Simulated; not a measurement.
Input for the program: R-CCSD(T)/aug-cc-pV(D+d)Z on CH4S (SMILES CS). Files ending in .json are basis or fitting sets from the Basis Set Exchange.

Input:
```yaml
crystal:
  periodic: [false, false, false]
  atoms:
    - {symbol: C, position_ang: [-0.26627776, -1.26908617, 3.49194158]}
    - {symbol: S, position_ang: [0.24516648, 0.43806691, 3.87268598]}
    - {symbol: H, position_ang: [-0.28845085, -1.44270242, 2.41840088]}
    - {symbol: H, position_ang: [0.48588497, -1.91711377, 3.93870014]}
    - {symbol: H, position_ang: [-1.23384616, -1.49861499, 3.93323416]}
    - {symbol: H, position_ang: [-0.77345329, 1.05738311, 3.25470124]}
basis:
  gaussian:
    orbitals: aug-cc-pV_D+d_Z.json
magnetization: {spin_polarized: false}
correlation: {method: ccsd_t, electrons: outside_noble_gas}
scf: {lower_state_search: off}
```

It printed:

```
WARN dft: RAYON_NUM_THREADS=1 ignored (pool sized by the plan → 1); use --threads N
Functional definition: HF
these checks for a lower state are left out or cut short: stability, starts, cluster_reference, orbital_swaps, neighbouring_geometries, increment
integrals: 0.10 GiB planned
884 factors; integrals over basis functions are off by at most 9.4e-4 eV
mean field: 0.16 GiB planned
mean field evaluation 1: about -11910.1363 eV, gradient 2.0e1 eV
mean field evaluation 2: about -11910.1362 eV, gradient 2.0e1 eV
mean field evaluation 4: about -11911.3384 eV, gradient 2.3e0 eV
mean field evaluation 8: about -11911.3622 eV, gradient 9.6e-5 eV
mean field -11911.36217970 eV, -437.7344862925 hartree, gradient 1.1e-6 eV, S^2 0.000000; 0 other end points of the search recorded, 0 dependent functions left out
6 core orbitals not correlated
reference -11911.36217970 eV, -437.7344862925 hartree; 7, 7 occupied and 78, 78 virtual orbitals, 884 factors
second order -8.26017185 eV of doubles, -0.00000000 eV of singles
coupled cluster: 0.28 GiB planned
cycle   1  -8.95481177 eV  change   -6.9e-1 eV  update   6.4e-2
cycle   2  -9.21996700 eV  change   -2.7e-1 eV  update   2.0e-2
cycle   3  -9.24659371 eV  change   -2.7e-2 eV  update   5.7e-3
cycle   4  -9.24650510 eV  change    8.9e-5 eV  update   1.6e-3
cycle   5  -9.24624655 eV  change    2.6e-4 eV  update   4.0e-4
cycle   6  -9.24620414 eV  change    4.2e-5 eV  update   1.4e-4
cycle   7  -9.24621505 eV  change   -1.1e-5 eV  update   4.2e-5
cycle   8  -9.24621950 eV  change   -4.5e-6 eV  update   1.5e-5
perturbative correction -0.29736734 eV, -0.0109280482 hartree
Total energy: -11920.90576654 eV, -438.0852066400 hartree
Checks for a lower state left out: stability, starts, cluster_reference, orbital_swaps, neighbouring_geometries, increment
```

Self-consistency was reached.

Cost: roughly 2.2 core-seconds.
